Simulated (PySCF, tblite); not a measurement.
# GaCl3: Lewis adducts, NMR shifts, part 2 of 4

tblite 0.8.0 and PySCF 2.14.0. Atoms count from 0. The steps go on from the part before.

## Step 11: Relaxing the molecule at PBE0-D3(BJ)/ma-def2-SVP

This step treats GaHCl₃−, `[Cl][GaH-]([Cl])[Cl]`.

The job: settings as JSON, then the geometry in Å.

```
{"job": {"xc": "PBE0", "basis": "ma-def2-SVP", "d3": "d3bj", "grid": 1, "kind": "geom"}, "charge": -1, "multiplicity": 1}
Cl    -0.704414     1.897609    -0.214069
Ga     0.019901    -0.036090     0.403494
Cl     2.039513    -0.330901    -0.288309
Cl    -1.262449    -1.590750    -0.360078
H      0.010255    -0.100008     1.968075
```

Output:

```text
step   0  E = -3304.95459551  max force = 0.029377
step   1  E = -3304.96101434  max force = 0.010038
step   2  E = -3304.96201168  max force = 0.001935
step   3  E = -3304.96207382  max force = 0.000734
step   4  E = -3304.96200001  max force = 0.002857
step   5  E = -3304.96198944  max force = 0.002720
step   6  E = -3304.96205671  max force = 0.002007
step   7  E = -3304.96212320  max force = 0.000973
step   8  E = -3304.96215687  max force = 0.000329
step   9  E = -3304.96215736  max force = 0.000338
optimisation converged
```

Wall time 25 s (1 thread of Intel Xeon 6975P-C, shared host).

Along the way: (the energy doesn't fall at every step)

| step | energy from step 0 (eV) | largest force component (eV/Å) |
| --- | --- | --- |
| 0 | 0.0000 | 1.5106 |
| 1 | -0.1747 | 0.5162 |
| 2 | -0.2018 | 0.0995 |
| 3 | -0.2035 | 0.0377 |
| 4 | -0.2015 | 0.1469 |
| 5 | -0.2012 | 0.1399 |
| 6 | -0.2030 | 0.1032 |
| 7 | -0.2048 | 0.0500 |
| 8 | -0.2058 | 0.0169 |
| 9 | -0.2058 | 0.0174 |

Distances of close pairs at the start and the end, largest changes first:

| bond | before (Å) | after (Å) | change (Å) |
| --- | --- | --- | --- |
| Cl0–Ga1 | 2.155 | 2.244 | +0.089 |
| Ga1–Cl3 | 2.155 | 2.244 | +0.089 |
| Ga1–Cl2 | 2.155 | 2.243 | +0.088 |
| Ga1–H4 | 1.566 | 1.570 | +0.004 |

The final coordinates are the input of the step that follows.

| at the end point | value |
| --- | --- |
| point group (found at 0.08 Å tolerance) | C3v |
| rotational constants (GHz, main isotopes) | 1.952, 1.926, 1.114 |

## Step 12: Single point (GaHCl3−): wB97X-D3(BJ)/ma-def2-SVP

Geometry: PBE0-D3(BJ)/ma-def2-SVP.

The job: settings as JSON, then the geometry in Å.

```
{"job": {"kind": "sp", "xc": "wB97X", "basis": "ma-def2-SVP", "d3": "d3bj", "grid": 2}, "charge": -1, "multiplicity": 1}
Cl    -0.663589     1.992702    -0.139113
Ga     0.038446    -0.044678     0.487425
Cl     1.937907    -0.426719    -0.643350
Cl    -1.471843    -1.525755    -0.261117
H      0.238862    -0.150703     2.041170
```

Output:

```text
coarse grid: 28840 points
cycle   1  E = -3305.5783303971  dE = -6.679e-01  |g| = 5.840e-01  |ddm| = 2.211e+00
cycle   2  E = -3305.6086644120  dE = -3.033e-02  |g| = 5.593e-01  |ddm| = 1.224e+00
cycle   3  E = -3305.6544156760  dE = -4.575e-02  |g| = 5.639e-02  |ddm| = 5.195e-01
cycle   4  E = -3305.6550670625  dE = -6.514e-04  |g| = 1.325e-02  |ddm| = 7.395e-02
cycle   5  E = -3305.6551627797  dE = -9.572e-05  |g| = 2.297e-03  |ddm| = 3.938e-02
cycle   6  E = -3305.6551673725  dE = -4.593e-06  |g| = 8.691e-04  |ddm| = 1.125e-02
final grid: 53904 points
cycle   7  E = -3305.6550601389  dE = -3.409e-07  |g| = 5.205e-04  |ddm| = 3.402e-03
cycle   8  E = -3305.6550602022  dE = -6.334e-08  |g| = 4.390e-04  |ddm| = 1.513e-03
cycle   9  E = -3305.6550602394  dE = -3.723e-08  |g| = 8.667e-05  |ddm| = 4.630e-04
cycle  10  E = -3305.6550602421  dE = -2.676e-09  |g| = 3.082e-05  |ddm| = 2.298e-04
converged SCF energy = -3305.6550602421
```

Run time: 2.3 s. Hardware: 1 thread of Intel Xeon 6975P-C, shared host.

## Step 13: Single point (H−): wB97X-D3(BJ)/aug-cc-pVQZ

Geometry: atom.

The job: settings as JSON, then the geometry in Å.

```
{"job": {"kind": "sp", "xc": "wB97X", "basis": "aug-cc-pVQZ", "d3": "d3bj", "grid": 2}, "charge": -1, "multiplicity": 1}
H      0.000000     0.000000     0.000000
```

Output:

```text
coarse grid: 624 points
cycle   1  E = -0.4794171054  dE = -1.015e-01  |g| = 2.527e-01  |ddm| = 6.582e-01
cycle   2  E = -0.5381722538  dE = -5.876e-02  |g| = 6.336e-02  |ddm| = 1.032e+00
cycle   3  E = -0.5395372407  dE = -1.365e-03  |g| = 2.038e-02  |ddm| = 1.567e-01
cycle   4  E = -0.5398348211  dE = -2.976e-04  |g| = 2.496e-03  |ddm| = 1.030e-01
cycle   5  E = -0.5398453937  dE = -1.057e-05  |g| = 5.428e-04  |ddm| = 2.809e-02
cycle   6  E = -0.5398459074  dE = -5.137e-07  |g| = 1.745e-05  |ddm| = 7.888e-03
final grid: 5376 points
cycle   7  E = -0.5398580152  dE = -5.689e-08  |g| = 8.060e-05  |ddm| = 2.055e-03
cycle   8  E = -0.5398580206  dE = -5.463e-09  |g| = 2.445e-05  |ddm| = 4.099e-04
converged SCF energy = -0.5398580206
```

Wall time 0.05 s (1 thread of Intel Xeon 6975P-C, shared host).

## Step 14: Geometry optimisation with GFN2-xTB

This step treats GaCl₃F−, `[F][Ga-]([Cl])([Cl])[Cl]`.

The job: settings as JSON, then the geometry in Å.

```
{"job": {"kind": "relax", "xc": "GFN2-xTB", "basis": "xTB"}, "charge": -1, "multiplicity": 1}
Cl    -0.746900     1.970700    -0.017500
Ga    -0.003500     0.003900    -0.036100
Cl     2.129200    -0.324300     0.028700
Cl    -1.345400    -1.633600    -0.071100
F      0.080000    -0.204100     1.866000
```

Output:

```text
step      E/eV     max force
  0    -546.89128    1.755
  1    -546.95831    1.557
  2    -547.24658    1.174
  3    -547.28218    1.106
  4    -547.42186    0.518
  5    -547.44463    0.554
  6    -547.46481    0.503
  7    -547.48050    0.384
  8    -547.49465    0.274
  9    -547.49969    0.101
 10    -547.50028    0.073
 11    -547.50046    0.062
 12    -547.50073    0.039
 13    -547.50098    0.043
 14    -547.50123    0.052
 15    -547.50147    0.063
 16    -547.50174    0.054
 17    -547.50191    0.028
 18    -547.50198    0.018
 19    -547.50199    0.017
 20    -547.50201    0.017
 21    -547.50206    0.020
 22    -547.50214    0.023
 23    -547.50223    0.021
 24    -547.50229    0.015
 25    -547.50230    0.009
```

The steps of the relaxation:

| step | energy from step 0 (eV) | largest force (eV/Å) |
| --- | --- | --- |
| 0 | 0.0000 | 1.7550 |
| 1 | -0.0670 | 1.5574 |
| 2 | -0.3553 | 1.1745 |
| 3 | -0.3909 | 1.1059 |
| 4 | -0.5306 | 0.5183 |
| 5 | -0.5533 | 0.5545 |
| 6 | -0.5735 | 0.5032 |
| 7 | -0.5892 | 0.3839 |
| 8 | -0.6034 | 0.2737 |
| 9 | -0.6084 | 0.1014 |
| 10 | -0.6090 | 0.0730 |
| 11 | -0.6092 | 0.0616 |
| 12 | -0.6094 | 0.0389 |
| 13 | -0.6097 | 0.0430 |
| 14 | -0.6099 | 0.0523 |
| 15 | -0.6102 | 0.0628 |
| 16 | -0.6105 | 0.0537 |
| 17 | -0.6106 | 0.0280 |
| 18 | -0.6107 | 0.0184 |
| 19 | -0.6107 | 0.0166 |
| 20 | -0.6107 | 0.0165 |
| 21 | -0.6108 | 0.0204 |
| 22 | -0.6109 | 0.0230 |
| 23 | -0.6110 | 0.0209 |
| 24 | -0.6110 | 0.0147 |
| 25 | -0.6110 | 0.0085 |

Distances of close pairs at the start and the end, largest changes first:

| bond | before (Å) | after (Å) | change (Å) |
| --- | --- | --- | --- |
| Ga1–F4 | 1.915 | 1.829 | -0.087 |
| Cl0–Ga1 | 2.103 | 2.158 | +0.055 |
| Ga1–Cl3 | 2.117 | 2.156 | +0.039 |
| Ga1–Cl2 | 2.159 | 2.157 | -0.001 |

The next job starts from the end point, and lists it.

## Step 15: Infrared spectrum with GFN2-xTB

The job: settings as JSON, then the geometry in Å.

```
{"job": {"kind": "ir", "xc": "GFN2-xTB", "basis": "xTB"}, "charge": -1, "multiplicity": 1}
Cl    -0.712235     1.916064    -0.175078
Ga     0.022600    -0.038542     0.368286
Cl     2.060388    -0.333974    -0.275502
Cl    -1.275575    -1.606841    -0.342628
F      0.018245    -0.124158     2.194893
```

Output:

```text
mode    cm-1     km/mol
  1      81.4      0.01
  2      81.5      0.01
  3     114.3      7.18
  4     133.7     33.77
  5     133.8     33.35
  6     288.4      2.83
  7     317.5     77.87
  8     318.1     78.00
  9     376.0     78.46
ZPE 11.034  H(298)-E 34.493  G(298)-E -76.667 kJ/mol  S 372.83 J/(mol K)
```

The strongest bands and the atoms that carry them (share of the mass-weighted mode):

| cm⁻¹ | km/mol | atoms |
| --- | --- | --- |
| 114 | 7.2 | Ga1 37 %, Cl0 18 %, Cl3 18 %, Cl2 18 % |
| 134 | 33.8 | F4 44 %, Ga1 21 %, Cl2 12 %, Cl3 12 % |
| 134 | 33.4 | F4 44 %, Ga1 21 %, Cl0 12 %, Cl3 12 % |
| 288 | 2.8 | Cl0 31 %, Cl2 31 %, Cl3 30 % |
| 318 | 77.9 | Ga1 40 %, Cl0 34 %, Cl2 26 % |
| 318 | 78.0 | Cl3 40 %, Ga1 40 %, Cl2 14 % |
| 376 | 78.5 | F4 79 %, Ga1 21 % |

## Step 16: Optimising the geometry at PBE0-D3(BJ)/ma-def2-SVP

This step treats GaCl3F−, `[F][Ga-]([Cl])([Cl])[Cl]`.

The job: settings as JSON, then the geometry in Å.

```
{"job": {"xc": "PBE0", "basis": "ma-def2-SVP", "d3": "d3bj", "grid": 1, "kind": "geom"}, "charge": -1, "multiplicity": 1}
Cl    -0.712235     1.916064    -0.175078
Ga     0.022600    -0.038542     0.368286
Cl     2.060388    -0.333974    -0.275502
Cl    -1.275575    -1.606841    -0.342628
F      0.018245    -0.124158     2.194893
```

Output:

```text
step   0  E = -3404.09867386  max force = 0.027861
step   1  E = -3404.09993533  max force = 0.031134
step   2  E = -3404.10155628  max force = 0.008875
step   3  E = -3404.10173066  max force = 0.003124
step   4  E = -3404.10194160  max force = 0.000894
step   5  E = -3404.10192359  max force = 0.001677
step   6  E = -3404.10195571  max force = 0.000715
step   7  E = -3404.10196467  max force = 0.000318
optimisation converged
```

Wall time 29 s (1 thread of Intel Xeon 6975P-C, shared host).

Along the way:

| step | energy from step 0 (eV) | largest force component (eV/Å) |
| --- | --- | --- |
| 0 | 0.0000 | 1.4327 |
| 1 | -0.0343 | 1.6010 |
| 2 | -0.0784 | 0.4564 |
| 3 | -0.0832 | 0.1606 |
| 4 | -0.0889 | 0.0460 |
| 5 | -0.0884 | 0.0862 |
| 6 | -0.0893 | 0.0368 |
| 7 | -0.0895 | 0.0164 |

Distances of close pairs at the start and the end, largest changes first:

| bond | before (Å) | after (Å) | change (Å) |
| --- | --- | --- | --- |
| Cl0–Ga1 | 2.158 | 2.214 | +0.056 |
| Ga1–Cl2 | 2.157 | 2.213 | +0.056 |
| Ga1–Cl3 | 2.156 | 2.212 | +0.056 |
| Ga1–F4 | 1.829 | 1.792 | -0.037 |

The next job starts from the end point, and lists it.

| at the end point | value |
| --- | --- |
| point group (found at 0.08 Å tolerance) | C3v |
| rotational constants (GHz, main isotopes) | 1.515, 1.492, 1.099 |

## Step 17: Single point (GaCl₃F−): wB97X-D3(BJ)/ma-def2-SVP

Geometry: PBE0-D3(BJ)/ma-def2-SVP.

The job: settings as JSON, then the geometry in Å.

```
{"job": {"kind": "sp", "xc": "wB97X", "basis": "ma-def2-SVP", "d3": "d3bj", "grid": 2}, "charge": -1, "multiplicity": 1}
Cl    -0.525154     1.989254    -0.290301
Ga     0.023172    -0.035089     0.418693
Cl     2.038389    -0.604258    -0.298527
Cl    -1.465312    -1.502362    -0.305627
F      0.019899    -0.027219     2.210760
```

Output:

```text
coarse grid: 31664 points
cycle   1  E = -3404.7729286975  dE = -5.825e-01  |g| = 7.845e-01  |ddm| = 2.485e+00
cycle   2  E = -3404.7638362678  dE =  9.092e-03  |g| = 9.288e-01  |ddm| = 1.400e+00
cycle   3  E = -3404.8882488894  dE = -1.244e-01  |g| = 7.157e-02  |ddm| = 6.712e-01
cycle   4  E = -3404.8894323740  dE = -1.183e-03  |g| = 2.664e-02  |ddm| = 9.838e-02
cycle   5  E = -3404.8895848677  dE = -1.525e-04  |g| = 1.003e-02  |ddm| = 3.431e-02
cycle   6  E = -3404.8896029428  dE = -1.808e-05  |g| = 1.370e-03  |ddm| = 1.347e-02
cycle   7  E = -3404.8896037520  dE = -8.092e-07  |g| = 3.540e-04  |ddm| = 4.830e-03
final grid: 60136 points
cycle   8  E = -3404.8894550977  dE = -3.947e-08  |g| = 2.915e-04  |ddm| = 1.548e-03
cycle   9  E = -3404.8894550994  dE = -1.613e-09  |g| = 3.213e-04  |ddm| = 5.813e-04
cycle  10  E = -3404.8894551158  dE = -1.639e-08  |g| = 2.942e-05  |ddm| = 2.190e-04
cycle  11  E = -3404.8894551160  dE = -2.460e-10  |g| = 7.025e-06  |ddm| = 7.502e-05
converged SCF energy = -3404.8894551160
```

Wall time 3.2 s (1 thread of Intel Xeon 6975P-C, shared host).

## Step 18: Single point (F−): wB97X-D3(BJ)/ma-def2-SVP

Geometry: atom.

The job: settings as JSON, then the geometry in Å.

```
{"job": {"kind": "sp", "xc": "wB97X", "basis": "ma-def2-SVP", "d3": "d3bj", "grid": 2}, "charge": -1, "multiplicity": 1}
F      0.000000     0.000000     0.000000
```

Output:

```text
coarse grid: 1088 points
cycle   1  E = -99.6468795247  dE = -1.970e-01  |g| = 7.742e-01  |ddm| = 3.991e-01
cycle   2  E = -99.5427245317  dE =  1.042e-01  |g| = 1.192e+00  |ddm| = 1.098e+00
cycle   3  E = -99.7687874726  dE = -2.261e-01  |g| = 3.330e-02  |ddm| = 5.692e-01
cycle   4  E = -99.7689355574  dE = -1.481e-04  |g| = 1.490e-02  |ddm| = 2.511e-02
cycle   5  E = -99.7689662361  dE = -3.068e-05  |g| = 4.641e-04  |ddm| = 9.479e-03
cycle   6  E = -99.7689662681  dE = -3.194e-08  |g| = 2.772e-05  |ddm| = 3.081e-04
final grid: 11608 points
cycle   7  E = -99.7846088574  dE = -7.421e-07  |g| = 4.158e-03  |ddm| = 3.552e-03
cycle   8  E = -99.7846072639  dE =  1.594e-06  |g| = 5.282e-03  |ddm| = 4.561e-03
cycle   9  E = -99.7846116130  dE = -4.349e-06  |g| = 3.537e-05  |ddm| = 2.477e-03
cycle  10  E = -99.7846116134  dE = -3.204e-10  |g| = 2.461e-06  |ddm| = 3.692e-05
converged SCF energy = -99.7846116134
```

Wall time 0.08 s (1 thread of Intel Xeon 6975P-C, shared host).

## Step 19: Optimising the geometry with GFN2-xTB

This step treats GaCl4−, `[Cl][Ga-]([Cl])([Cl])[Cl]`.

The job: settings as JSON, then the geometry in Å.

```
{"job": {"kind": "relax", "xc": "GFN2-xTB", "basis": "xTB"}, "charge": -1, "multiplicity": 1}
Cl    -0.746900     1.970700    -0.017500
Ga    -0.003500     0.003900    -0.036100
Cl     2.129200    -0.324300     0.028700
Cl    -1.345400    -1.633600    -0.071100
Cl     0.099200    -0.253300     2.335500
```

Output:

```text
step      E/eV     max force
  0    -541.79281    2.141
  1    -541.89029    1.985
  2    -542.33069    0.797
  3    -542.41307    1.256
  4    -542.44983    0.926
  5    -542.55072    0.409
  6    -542.59892    0.470
  7    -542.61636    0.480
  8    -542.63056    0.418
  9    -542.64363    0.244
 10    -542.64933    0.078
 11    -542.65014    0.080
 12    -542.65038    0.064
 13    -542.65061    0.042
 14    -542.65088    0.043
 15    -542.65111    0.054
 16    -542.65133    0.058
 17    -542.65161    0.068
 18    -542.65192    0.055
 19    -542.65211    0.027
 20    -542.65216    0.018
 21    -542.65218    0.016
 22    -542.65220    0.015
 23    -542.65225    0.014
 24    -542.65232    0.017
 25    -542.65238    0.010
 26    -542.65240    0.003
```

The steps of the relaxation:

| step | energy from step 0 (eV) | largest force (eV/Å) |
| --- | --- | --- |
| 0 | 0.0000 | 2.1407 |
| 1 | -0.0975 | 1.9855 |
| 2 | -0.5379 | 0.7967 |
| 3 | -0.6203 | 1.2558 |
| 4 | -0.6570 | 0.9262 |
| 5 | -0.7579 | 0.4090 |
| 6 | -0.8061 | 0.4698 |
| 7 | -0.8235 | 0.4797 |
| 8 | -0.8377 | 0.4177 |
| 9 | -0.8508 | 0.2445 |
| 10 | -0.8565 | 0.0779 |
| 11 | -0.8573 | 0.0799 |
| 12 | -0.8576 | 0.0642 |
| 13 | -0.8578 | 0.0418 |
| 14 | -0.8581 | 0.0432 |
| 15 | -0.8583 | 0.0541 |
| 16 | -0.8585 | 0.0580 |
| 17 | -0.8588 | 0.0679 |
| 18 | -0.8591 | 0.0553 |
| 19 | -0.8593 | 0.0270 |
| 20 | -0.8593 | 0.0179 |
| 21 | -0.8594 | 0.0161 |
| 22 | -0.8594 | 0.0150 |
| 23 | -0.8594 | 0.0137 |
| 24 | -0.8595 | 0.0165 |
| 25 | -0.8596 | 0.0104 |
| 26 | -0.8596 | 0.0033 |

Close pairs (by a distance rule), those that changed most:

| bond | before (Å) | after (Å) | change (Å) |
| --- | --- | --- | --- |
| Ga1–Cl4 | 2.388 | 2.172 | -0.216 |
| Cl0–Ga1 | 2.103 | 2.172 | +0.069 |
| Ga1–Cl3 | 2.117 | 2.172 | +0.054 |
| Ga1–Cl2 | 2.159 | 2.172 | +0.013 |

The end geometry stands in the next job.

## Step 20: Infrared spectrum with GFN2-xTB

The job: settings as JSON, then the geometry in Å.

```
{"job": {"kind": "ir", "xc": "GFN2-xTB", "basis": "xTB"}, "charge": -1, "multiplicity": 1}
Cl    -0.707223     1.902481    -0.165440
Ga     0.026614    -0.047415     0.447302
Cl     2.046051    -0.329590    -0.300324
Cl    -1.267290    -1.594354    -0.357861
Cl     0.034384    -0.167733     2.615842
```

Output:

```text
mode    cm-1     km/mol
  1      84.0      0.00
  2      84.0      0.00
  3     119.9     17.15
  4     120.0     16.89
  5     120.0     16.92
  6     286.1      0.00
  7     306.8     66.12
  8     307.0     66.34
  9     307.1     66.37
ZPE 10.377  H(298)-E 34.195  G(298)-E -75.384 kJ/mol  S 367.53 J/(mol K)
```

The strongest bands and the atoms that carry them (share of the mass-weighted mode):

| cm⁻¹ | km/mol | atoms |
| --- | --- | --- |
| 120 | 17.1 | Ga1 29 %, Cl0 21 %, Cl3 20 %, Cl2 19 % |
| 120 | 16.9 | Ga1 29 %, Cl4 20 %, Cl2 20 %, Cl3 18 % |
| 120 | 16.9 | Ga1 29 %, Cl4 21 %, Cl0 20 %, Cl3 16 % |
| 307 | 66.1 | Cl4 45 %, Ga1 38 %, Cl2 10 % |
| 307 | 66.3 | Ga1 38 %, Cl2 35 %, Cl0 22 % |
| 307 | 66.4 | Cl3 41 %, Ga1 38 %, Cl0 20 % |

(Part 2 of 4 ends here.)
